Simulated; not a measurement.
C4H6, SMILES `C=C[C]C` (charge 0, multiplicity 3).

Cartesian coordinates (Å):
```xyz
10

C     -2.0696     0.1443    -0.2341
C     -0.7710     0.2974     0.2111
C      0.3409    -0.2994    -0.2990
C      1.7783    -0.3171    -0.0353
H     -2.8850     0.6672     0.2440
H     -2.2999    -0.5012    -1.0705
H     -0.6093     0.9670     1.0633
H      2.1353    -1.3238     0.2048
H      2.3545     0.0306    -0.8988
H      2.0258     0.3351     0.8145
```
Charge 0, spin multiplicity 3.

Question: Give the CASSCF energy (equal to the ROHF energy, since this triplet is a single configuration in the active space) and the corrected energy for frozen-core SC-NEVPT2@CASSCF(2e,2o)/cc-pVTZ // B3LYP-D3(BJ)/def2-TZVP.

Answer: 
```json
{
  "CASSCF energy": "-154.8976 Ha",
  "corrected_energy": "-155.5245 Ha"
}
```
